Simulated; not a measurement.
**Worked example: the barrier**

An elementary step of C3H8O, closed shell (C₃H₈O (CCCO) → C₃H₆ (C=CC) + H₂O; bonds formed: O1–H8; bonds broken: O1–C2, C5–H8). “Start” is the structure reached by relaxing down from the saddle towards the reactants; PBE0-D4/def2-TZVP structures. The saddle:

```
12
angstrom
O -1.3169 -1.3119 -0.6797
C -0.6496 0.4214 -0.7621
H -0.7182 0.5786 -1.8334
H -1.4541 0.8671 -0.1871
C 0.5871 0.1093 -0.1578
C 0.8535 0.4552 1.2839
H 1.4485 0.0920 -0.8216
H -0.1325 -1.1058 -0.3104
H -1.3858 -1.7301 -1.5489
H 1.2367 1.4742 1.4104
H 1.5893 -0.2213 1.7247
H -0.0580 0.3710 1.8821
```

Program: an electronic-structure code. Basis: def2-TZVPP and def2-QZVPP. Cores are frozen in the correlated methods.

Energies in eV:

| quantity | saddle | start |
| --- | --- | --- |
| Hartree–Fock, triple zeta (X = 3) | -5253.25722 | -5257.16215 |
| Hartree–Fock, quadruple zeta (X = 4) | -5253.51076 | -5257.41708 |
| MP2 correlation, X = 3 | -21.90018 | -21.06597 |
| MP2 correlation, X = 4 | -23.35979 | -22.50860 |
| CCSD(T) correlation, X = 3 | -23.70697 | -22.94726 |

Task: Work out the barrier at the basis limit: extrapolate Hartree–Fock as E(X) = E∞ + A exp(−7.88 √X) and the MP2 correlation as E(X) = E∞ + B X^−2.97 (the exponents that Neese and Valeev fitted for def2-TZVPP and QZVPP), then add CCSD(T) − MP2 in triple zeta.

Result: Each step is linear, so take the differences first (saddle − start): Hartree–Fock 3.90493 (X = 3) and 3.90632 (X = 4); MP2 correlation -0.83421 and -0.85119; CCSD(T) correlation -0.75971.
Two points give E∞ = E(4) + w [E(4) − E(3)], with w = 1/(exp(7.88 (2 − √3)) − 1) = 0.1377 for Hartree–Fock and w = 1/((4/3)^2.97 − 1) = 0.7407 for the correlation.
Hartree–Fock: 3.90632 + 0.1377 × 0.00139 = 3.9065 eV.
MP2 correlation: -0.85119 + 0.7407 × (-0.01698) = -0.8638 eV.
CCSD(T) − MP2: -0.75971 − (-0.83421) = 0.0745 eV.
Sum: 3.9065 + (-0.8638) + 0.0745 = 3.1172 eV, or 71.88 kcal/mol. Plain CCSD(T) in triple zeta gives 3.1452 eV, so the larger basis shifts the result by -0.0280 eV.

T1 diagnostic: at most 0.017.

For scale, one of the runs: CCSD(T)/def2-TZVPP, 236 basis functions, launched by `dft run in.yaml --threads 4 --pin off --events-out ev --progress --plain --max-ram 9574MiB`. Time: 100 s of wall clock on 4 CPU threads of an Arm Neoverse V1; the host was shared. Peak host memory: 4.6 GiB.
